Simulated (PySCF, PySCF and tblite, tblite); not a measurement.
# C₄H₆N₂: a path driven as rotation about a bond, and NMR exchange

Aim: the barrier and rate of rotation about a bond in C₄H₆N₂ (`C/N=C(/C)C#N`), and what it does to NMR lines.

Computed with tblite 0.8.0 (tight binding) and PySCF 2.14.0 (DFT, with response routines of our own); each step states its level. Atoms count from 0 throughout.

### 1 The molecule as given

12 atoms, charge 0, multiplicity 1; geometry from: force field or distance geometry start.

Bonds of the start (Å): C0–H6 1.10, C0–H7 1.09, C0–H8 1.10, C0–N1 1.44, C2–C3 1.48, C2–C4 1.46, C3–H10 1.08, C3–H11 1.10, C3–H9 1.10, C4–N5 1.16, N1–C2 1.30.

### 2 GFN2-xTB relaxation, start minimum

What the job is given:

```
{"job": {"xc": "GFN2-xTB", "basis": "xTB", "kind": "relax"}, "charge": 0, "multiplicity": 1}
C     -1.785200    -0.679600    -0.254000
N     -0.353900    -0.861800    -0.316300
C      0.452700     0.087700     0.037300
C      1.929800    -0.054700    -0.015000
C     -0.093500     1.361900     0.480000
N     -0.513400     2.388900     0.823800
H     -2.121200     0.122900    -0.932700
H     -2.276500    -1.595600    -0.574900
H     -2.131700    -0.474000     0.767300
H      2.339400     0.092300     0.998700
H      2.355300     0.677500    -0.689100
H      2.199200    -1.066200    -0.351100
```

The run is started by

```sh
OMP_NUM_THREADS=1 python ens_run.py task.json out
```

One launch serves the whole session.

The program printed:

```text
step      E/eV     max force
  0    -473.36743    2.078
  1    -473.36085    4.470
  2    -473.41872    1.475
  3    -473.43156    1.246
  4    -473.44810    0.256
  5    -473.45318    0.191
  6    -473.45774    0.222
  7    -473.45934    0.110
  8    -473.46031    0.084
  9    -473.46101    0.108
 10    -473.46146    0.085
 11    -473.46176    0.037
 12    -473.46204    0.042
 13    -473.46232    0.055
 14    -473.46260    0.052
 15    -473.46292    0.059
 16    -473.46326    0.057
 17    -473.46360    0.057
 18    -473.46387    0.060
 19    -473.46406    0.036
 20    -473.46419    0.032
 21    -473.46428    0.028
 22    -473.46436    0.028
 23    -473.46442    0.021
 24    -473.46447    0.021
 25    -473.46452    0.018
 26    -473.46455    0.023
 27    -473.46459    0.020
 28    -473.46462    0.013
 29    -473.46464    0.012
 30    -473.46465    0.012
 31    -473.46466    0.015
 32    -473.46468    0.014
 33    -473.46469    0.014
 34    -473.46470    0.009
 35    -473.46471    0.010
 36    -473.46472    0.012
 37    -473.46474    0.016
 38    -473.46475    0.012
 39    -473.46476    0.005
 40    -473.46476    0.004
 41    -473.46476    0.004
 42    -473.46477    0.004
 43    -473.46477    0.002
 44    -473.39461    1.281
 45    -473.45015    0.675
 46    -473.45782    1.607
 47    -473.46560    1.067
 48    -473.47196    0.388
 49    -473.47388    0.077
 50    -473.47434    0.064
 51    -473.47484    0.032
 52    -473.47494    0.029
 53    -473.47511    0.050
 54    -473.47527    0.062
 55    -473.47548    0.048
 56    -473.47569    0.043
 57    -473.47595    0.045
 58    -473.47630    0.077
 59    -473.47680    0.097
 60    -473.47749    0.084
 61    -473.47853    0.107
 62    -473.48012    0.137
 63    -473.48242    0.201
 64    -473.48557    0.231
 65    -473.48888    0.232
 66    -473.49112    0.174
 67    -473.48881    0.373
 68    -473.49542    0.135
 69    -473.49749    0.112
 70    -473.49025    0.556
 71    -473.50248    0.092
 72    -473.50433    0.071
 73    -473.50055    0.415
 74    -473.50699    0.073
 75    -473.50806    0.075
 76    -473.50961    0.157
 77    -473.51052    0.077
 78    -473.51129    0.056
 79    -473.51167    0.058
 80    -473.51196    0.060
 81    -473.51238    0.062
 82    -473.51297    0.063
 83    -473.51372    0.064
 84    -473.51441    0.059
 85    -473.51505    0.055
 86    -473.51572    0.057
 87    -473.51638    0.053
 88    -473.51686    0.047
 89    -473.51712    0.038
 90    -473.51728    0.063
 91    -473.51742    0.033
 92    -473.51755    0.027
 93    -473.51765    0.017
 94    -473.51769    0.015
 95    -473.51774    0.015
 96    -473.51778    0.017
 97    -473.51781    0.014
 98    -473.51783    0.012
 99    -473.51785    0.016
100    -473.51787    0.011
101    -473.51788    0.008
102    -473.51789    0.007
103    -473.51790    0.008
104    -473.51791    0.010
105    -473.51792    0.009
106    -473.51793    0.009
107    -473.51795    0.012
108    -473.51798    0.019
109    -473.51803    0.025
110    -473.51812    0.029
111    -473.51820    0.037
112    -473.51825    0.052
113    -473.51830    0.017
114    -473.51833    0.022
115    -473.51836    0.024
116    -473.51839    0.014
117    -473.51840    0.012
118    -473.51841    0.010
119    -473.51842    0.009
120    -473.51844    0.012
121    -473.51846    0.018
122    -473.51849    0.021
123    -473.51851    0.015
124    -473.51852    0.007
125    -473.51853    0.004
126    -473.51853    0.003
```

Gain 0.151 eV; displacement 0.48 Å root mean square.

### 3 Relaxed scan, rotation

What the job is given:

```
{"job": {"xc": "GFN2-xTB", "basis": "xTB", "coordinate": [["t", [3, 2, 1, 0], 0.5], ["t", [4, 2, 1, 0], 0.5]], "kind": "drive"}, "charge": 0, "multiplicity": 1}
C     -1.788569    -0.668485    -0.343130
N     -0.368080    -0.768936    -0.409743
C      0.403673     0.121221     0.047075
C      1.887917    -0.039360    -0.049979
C     -0.027176     1.333371     0.683787
N     -0.377228     2.299312     1.192826
H     -2.172037    -0.736095    -1.362664
H     -2.155425    -1.541230     0.199929
H     -2.163409     0.245804     0.132218
H      2.330906    -0.025566     0.945432
H      2.317016     0.784905    -0.619006
H      2.115285    -0.981507    -0.540139
```

The program printed:

```text
point  coordinate     E/eV
  0    104.000     -473.46448
  1    118.000     -473.30310
  2    132.200     -473.04692
  3    147.500     -472.72312
  4    165.000     -472.63664
  5    180.000     -472.63775
  6    195.000     -472.63816
  7    211.700     -472.67169
  8    227.600     -472.98877
  9    241.800     -473.23433
 10    255.900     -473.38373
 11    270.000     -473.43340
```

Hardware: 1 thread of Arm Neoverse V1, shared host.

The highest point is number 4, 19.1 kcal/mol above the first.

### 4 Nudged elastic band, leg 1

Changed since step 3:

```diff
@@ -1,2 +1,2 @@
-{"job": {"xc": "GFN2-xTB", "basis": "xTB", "coordinate": [["t", [3, 2, 1, 0], 0.5], ["t", [4, 2, 1, 0], 0.5]], "kind": "drive"}, "charge": 0, "multiplicity": 1}
+{"job": {"xc": "GFN2-xTB", "basis": "xTB", "kind": "neb"}, "charge": 0, "multiplicity": 1}
 C     -1.788569    -0.668485    -0.343130
```

The program printed:

```text
image   E - E0 / eV
  0       0.0000
  1       0.0392
  2       0.2594
  3       0.9080
  4       0.1931
  5       0.0950
  6       0.0704
```

Hardware: 1 thread of Arm Neoverse V1, shared host.

The run did not converge, so its numbers are no properties of the molecule.

### 5 Saddle search, leg 1

What the job is given:

```
{"job": {"xc": "GFN2-xTB", "basis": "xTB", "kind": "saddle"}, "charge": 0, "multiplicity": 1}
C     -1.829868    -0.808917    -0.507612
N     -0.664399    -0.210387    -0.069606
C      0.364297     0.382938     0.270308
C      1.766448    -0.037658    -0.105750
C      0.291803     1.564854     1.100565
N      0.178327     2.492944     1.765182
H     -1.712188    -1.196785    -1.528577
H     -2.026237    -1.660364     0.148237
H     -2.700004    -0.136098    -0.465768
H      2.396161    -0.113295     0.778777
H      2.199013     0.715179    -0.763224
H      1.736646    -0.992409    -0.622531
```

The program printed:

```text
step      E/eV     max force
  0    -472.63664   0.1750
  1    -472.63700   0.1555
  2    -472.63396   0.3011
  3    -472.63825   0.0312
  4    -472.63849   0.0348
  5    -472.63864   0.0145
  6    -472.63870   0.0093
  7    -472.63871   0.0014
lowest wavenumbers (cm-1): -407.7 72.6 104.2 114.0 171.8 266.2
```

Hardware: 1 thread of Arm Neoverse V1, shared host.

Point group C1; 1 imaginary mode, 408i cm⁻¹, carried by N1, C0. Steps downhill from it reached both ends.

At the saddle the angle C0–N1–C2 (179°) is nearly straight.

### 6 DFT refinement, start: PBE0-D3(BJ)/def2-SVP

What the job is given:

```
{"job": {"xc": "PBE0", "basis": "def2-SVP", "kind": "refine"}, "charge": 0, "multiplicity": 1}
C     -1.788569    -0.668485    -0.343130
N     -0.368080    -0.768936    -0.409743
C      0.403673     0.121221     0.047075
C      1.887917    -0.039360    -0.049979
C     -0.027176     1.333371     0.683787
N     -0.377228     2.299312     1.192826
H     -2.172037    -0.736095    -1.362664
H     -2.155425    -1.541230     0.199929
H     -2.163409     0.245804     0.132218
H      2.330906    -0.025566     0.945432
H      2.317016     0.784905    -0.619006
H      2.115285    -0.981507    -0.540139
```

The program printed:

```text
step      E/eV     max force
  0     -7210.87213   1.6355
  1     -7210.91814   0.2657
  2     -7210.92029   0.0270
  3     -7210.92041   0.0057
```

Wall time 26 s (1 thread of Arm Neoverse V1, shared host); peak memory 0.55 GiB.

Gain 0.048 eV; displacement 0.03 Å root mean square.

**DFT refinement, saddle of leg 1: PBE0-D3(BJ)/def2-SVP**

What the job is given:

```
{"job": {"xc": "PBE0", "basis": "def2-SVP", "kind": "refine"}, "charge": 0, "multiplicity": 1}
C     -1.828368    -0.822948    -0.498446
N     -0.673453    -0.181393    -0.093762
C      0.365871     0.389976     0.251426
C      1.769696    -0.021349    -0.131658
C      0.292803     1.553216     1.107735
N      0.173263     2.469523     1.786519
H     -1.693192    -1.368480    -1.444794
H     -2.084712    -1.549956     0.276033
H     -2.672331    -0.125200    -0.592385
H      2.344999    -0.247117     0.765222
H      2.264101     0.799294    -0.649678
H      1.741323    -0.895566    -0.776213
```

The program printed:

```text
step      E/eV     max force
  0     -7209.79933   1.6790
  1     -7209.85183   0.1636
  2     -7209.85298   0.0952
  3     -7209.85302   0.0138
```

Run time: 26 s. Hardware: 1 thread of Arm Neoverse V1, shared host; peak memory 0.54 GiB.

The energy fell by 0.054 eV, and the atoms moved 0.04 Å (root mean square).

**DFT refinement, end: PBE0-D3(BJ)/def2-SVP**

What the job is given:

```
{"job": {"xc": "PBE0", "basis": "def2-SVP", "kind": "refine"}, "charge": 0, "multiplicity": 1}
C     -1.490066    -0.955154    -0.396202
N     -1.063338     0.171772     0.359636
C      0.135154     0.569983     0.396802
C      1.345775    -0.003992    -0.300651
C      0.411167     1.717869     1.198760
N      0.691204     2.634604     1.825516
H     -0.700008    -1.494914    -0.928801
H     -1.998191    -1.633982     0.290910
H     -2.236539    -0.604032    -1.111148
H      1.504983    -1.034078     0.017928
H      2.232427     0.579294    -0.065955
H      1.192043     0.003708    -1.379575
```

The program printed:

```text
step      E/eV     max force
  0     -7210.72586   1.7632
  1     -7210.77713   0.1841
  2     -7210.77822   0.0734
  3     -7210.77854   0.0120
```

It took 26 s on 1 thread of Arm Neoverse V1, shared host; peak memory 0.54 GiB.

Gain 0.053 eV; displacement 0.04 Å root mean square.

### 7 Shieldings, start: B3LYP/pcSseg-1

What the job is given:

```
{"job": {"kind": "nmr", "xc": "B3LYP", "basis": "pcSseg-1", "pop": false}, "charge": 0, "multiplicity": 1}
C     -1.784558    -0.659239    -0.337160
N     -0.361106    -0.792308    -0.420160
C      0.420466     0.098577     0.035855
C      1.908793    -0.040512    -0.050316
C     -0.063129     1.319551     0.675221
N     -0.434649     2.292278     1.184191
H     -2.203023    -0.716033    -1.354915
H     -2.187821    -1.528893     0.206200
H     -2.143371     0.266868     0.148535
H      2.359600    -0.022835     0.954292
H      2.345094     0.795543    -0.618984
H      2.146578    -0.989561    -0.546154
```

The program printed:

```text
coarse grid: 10192 points
cycle   1  E = -265.3679308028  dE =  6.482e-01  |g| = 5.317e-01  |ddm| = 3.142e+00
cycle   2  E = -265.1334956229  dE =  2.344e-01  |g| = 1.178e+00  |ddm| = 1.429e+00
cycle   3  E = -265.4297492267  dE = -2.963e-01  |g| = 1.534e-01  |ddm| = 9.704e-01
cycle   4  E = -265.4344670395  dE = -4.718e-03  |g| = 6.335e-02  |ddm| = 1.437e-01
cycle   5  E = -265.4351222555  dE = -6.552e-04  |g| = 3.480e-02  |ddm| = 6.642e-02
cycle   6  E = -265.4353916444  dE = -2.694e-04  |g| = 4.799e-03  |ddm| = 3.013e-02
cycle   7  E = -265.4353967731  dE = -5.129e-06  |g| = 9.547e-04  |ddm| = 4.944e-03
final grid: 99048 points
cycle   8  E = -265.4813693269  dE = -2.009e-05  |g| = 4.474e-03  |ddm| = 1.778e-02
cycle   9  E = -265.4813678393  dE =  1.488e-06  |g| = 5.131e-03  |ddm| = 7.407e-03
cycle  10  E = -265.4813741153  dE = -6.276e-06  |g| = 8.846e-04  |ddm| = 4.138e-03
cycle  11  E = -265.4813742772  dE = -1.619e-07  |g| = 2.581e-04  |ddm| = 8.054e-04
cycle  12  E = -265.4813742891  dE = -1.188e-08  |g| = 1.062e-04  |ddm| = 2.413e-04
cycle  13  E = -265.4813742910  dE = -1.951e-09  |g| = 5.246e-05  |ddm| = 1.130e-04
cycle  14  E = -265.4813742916  dE = -5.934e-10  |g| = 9.708e-06  |ddm| = 4.225e-05
converged SCF energy = -265.4813742916

GIAO shielding tensors (ppm)
atom      isotropic    diamagn.    paramagn.     s11        s22        s33       span
  0 C      130.305     246.858    -116.553    109.120    113.282    168.513     59.394
  1 N     -157.895     328.619    -486.514   -549.487   -177.186    252.989    802.476
  2 C       33.356     255.018    -221.662    -70.274     69.466    100.876    171.150
  3 C      150.285     246.192     -95.907    133.062    134.230    183.563     50.501
  4 C       66.384     262.615    -196.231    -52.213    -40.937    292.302    344.515
  5 N      -64.071     341.448    -405.519   -225.077   -192.547    225.410    450.487
  6 H       27.584      28.586      -1.002     24.975     26.010     31.766      6.791
  7 H       27.584      28.610      -1.026     24.973     26.011     31.767      6.794
  8 H       27.679      30.547      -2.867     24.968     28.531     29.539      4.570
  9 H       29.164      27.832       1.332     26.304     27.910     33.277      6.973
 10 H       29.163      27.807       1.357     26.303     27.910     33.277      6.973
 11 H       29.114      28.657       0.457     25.749     27.516     34.078      8.329
```

Wall time 9.1 s (1 thread of Arm Neoverse V1, shared host); peak memory 0.63 GiB.

In short: HOMO -7.83 eV, LUMO -1.93 eV; dipole 2.09 D.

(Part 1 of 2 ends here.)
